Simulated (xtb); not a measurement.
C$_{2}$H$_{6}$OS, charge -1, doublet, at the geometry of the source list (a state made from the parent by changing its charge; the spin is typed, not shown lowest); GFN1-xTB (xtb).

Here is a job for xtb.
```
$ xtb mol.xyz --gfn 1 --chrg -1 --uhf 1 --json

# file mol.xyz
10

C     -1.28830000     0.15540000    -0.46690000
S     -0.07740000    -1.06060000     0.22600000
C      1.37230000     0.08370000     0.10760000
O     -0.38780000    -1.16770000     1.65000000
H     -2.27000000    -0.30610000    -0.43540000
H     -1.01340000     0.37560000    -1.49180000
H     -1.28760000     1.05350000     0.14070000
H      1.16740000     0.98730000     0.67080000
H      2.22850000    -0.42740000     0.53590000
H      1.55620000     0.30630000    -0.93700000
```

Task: Write the output that xtb gives for this input, abridged.

Result: 
```
   ID    Z sym.   atoms
    1    6 C      1, 3
    2   16 S      2
    3    8 O      4
    4    1 H      5-10

           -------------------------------------------------
          |                Calculation Setup                |
           -------------------------------------------------

           -------------------------------------------------
          |                 G F N 1 - x T B                 |
           -------------------------------------------------

          ...................................................
          :                      SETUP                      :
          :.................................................:
          :  # basis functions                  34          :
          :  # atomic orbitals                  33          :
          :  # shells                           21          :
          :  # electrons                        27          :
          :  # halogen bonds                     0          :
          :  max. iterations                   250          :
          :  Hamiltonian                  GFN1-xTB          :
          :  restarted?                      false          :
          :  GBSA solvation                  false          :
          :  PC potential                    false          :
          :  electronic temp.          300.0000000     K    :
          :  accuracy                    1.0000000          :
          :  -> integral cutoff          0.2500000E+02      :
          :  -> integral neglect         0.1000000E-07      :
          :  -> SCF convergence          0.1000000E-05 Eh   :
          :  -> wf. convergence          0.2000000E-04 e    :
          :  Broyden damping             0.4000000          :
          :  net charge                         -1          :
          :  unpaired electrons                  1          :
          ...................................................

 iter      E             dE          RMSdq      gap      omega  full diag
   1    -15.9558898 -0.159559E+02  0.747E+00    0.45       0.0  T
   2    -15.9592560 -0.336620E-02  0.447E+00    0.23       1.0  T
   3    -15.7360004  0.223256E+00  0.419E+00    0.27       1.0  T
   4    -16.0351569 -0.299156E+00  0.618E-01    0.55       1.0  T
   5    -16.0400013 -0.484440E-02  0.114E-01    0.52       1.0  T
   6    -16.0400173 -0.160002E-04  0.489E-02    0.51       1.0  T
   7    -16.0400254 -0.812750E-05  0.226E-02    0.52       1.4  T
[...]
         :: total energy             -15.904927703982 Eh    ::
[...]
       ...                                ...                  ...
        33                          1.1151462              30.3447
      -------------------------------------------------------------
                  HL-Gap            0.0189480 Eh            0.5156 eV
             Fermi-level           -0.0098537 Eh           -0.2681 eV

  Mulliken/CM5 charges         n(s)   n(p)   n(d)
     1C    -0.10595 -0.24128   1.051  3.055  0.000
     2S     0.14096  0.13446   1.857  3.413  0.588
     3C    -0.10595 -0.24128   1.051  3.055  0.000
     4O    -0.61553 -0.66459   1.742  4.874  0.000
     5H    -0.07444 -0.02016   1.074  0.000  0.000
     6H    -0.06233 -0.00854   1.062  0.000  0.000
     7H    -0.01999  0.03505   1.020  0.000  0.000
     8H    -0.01999  0.03506   1.020  0.000  0.000
     9H    -0.07445 -0.02017   1.074  0.000  0.000
    10H    -0.06233 -0.00854   1.062  0.000  0.000

Wiberg/Mayer (AO) data.
largest (>0.10) Wiberg bond orders for each atom

 ---------------------------------------------------------------------------
     #   Z sym  total        # sym  WBO       # sym  WBO       # sym  WBO
 ---------------------------------------------------------------------------
     1   6 C    3.971 --     5 H    0.998     6 H    0.991     7 H    0.985
                             2 S    0.860
     2  16 S    3.675 --     4 O    1.637     1 C    0.860     3 C    0.860
     3   6 C    3.971 --     9 H    0.998    10 H    0.991     8 H    0.985
                             2 S    0.860
     4   8 O    1.814 --     2 S    1.637
     5   1 H    1.152 --     1 C    0.998
     6   1 H    1.091 --     1 C    0.991
     7   1 H    1.040 --     1 C    0.985
     8   1 H    1.040 --     3 C    0.985
     9   1 H    1.152 --     3 C    0.998
    10   1 H    1.091 --     3 C    0.991
 ---------------------------------------------------------------------------

Topologies differ in total number of bonds
Writing topology from bond orders to xtbtopo.mol

 dipole moment from electron density (au)
     X       Y       Z
   0.4172   1.6828  -1.7218  total (Debye):    6.211

           -------------------------------------------------
          | TOTAL ENERGY              -15.904927703982 Eh   |
          | GRADIENT NORM               0.150003888923 Eh/α |
          | HOMO-LUMO GAP               0.515601134224 eV   |
           -------------------------------------------------

normal termination of xtb
```
